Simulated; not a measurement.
C₆H₁₂⁺, a cluster cut from cubic diamond. Charge 1, multiplicity 2. Geometry PBE0-D4/def2-SVP, that of the neutral singlet; atoms count from 1.

```xyz
18

C    -1.3118    0.1163    0.6627
C     1.1658    0.5919    0.6811
C     0.0204   -0.0493   -1.4732
C    -1.1657   -0.5920   -0.6811
C     1.3117   -0.1163   -0.6628
C    -0.0204    0.0494    1.4732
H    -2.1483   -0.3158    1.2361
H    -1.5731    1.1761    0.4861
H     2.0945    0.4987    1.2676
H     1.0185    1.6735    0.5053
H     0.1330   -0.5993   -2.4220
H    -0.1795    1.0029   -1.7478
H    -1.0182   -1.6736   -0.5052
H    -2.0945   -0.4990   -1.2676
H     1.5730   -1.1761   -0.4863
H     2.1483    0.3158   -1.2361
H     0.1794   -1.0028    1.7480
H    -0.1331    0.5996    2.4219
```

**Question.** Estimate the Mulliken populations from the PBE0/def2-TZVP orbitals of the program.

**Answer.** 
```tsv
atom	charge (e)	spin (α − β)
C1	-0.21	0.13
C2	-0.21	0.08
C3	-0.20	0.13
C4	-0.21	0.08
C5	-0.21	0.13
C6	-0.20	0.13
H7	0.20	0.03
H8	0.16	0.00
H9	0.23	0.11
H10	0.16	0.00
H11	0.20	0.03
H12	0.16	0.00
H13	0.16	0.00
H14	0.23	0.11
H15	0.16	0.00
H16	0.20	0.03
H17	0.16	0.00
H18	0.20	0.03
```
Mulliken values depend strongly on the basis.

**Question.** Where does the spin sit?

**Answer.** Summed by element: C 0.68, H 0.32, of 1 unpaired in all. Largest on single atoms: C5 0.13, C1 0.13, C6 0.13.

**Question.** And the Mayer bond orders between heavy atoms (over 0.3)?

**Answer.** C1–C4 1.02 (1.53 Å); C1–C6 0.90 (1.53 Å); C2–C5 1.02 (1.53 Å); C2–C6 1.02 (1.53 Å); C3–C4 1.02 (1.53 Å); C3–C5 0.90 (1.53 Å).
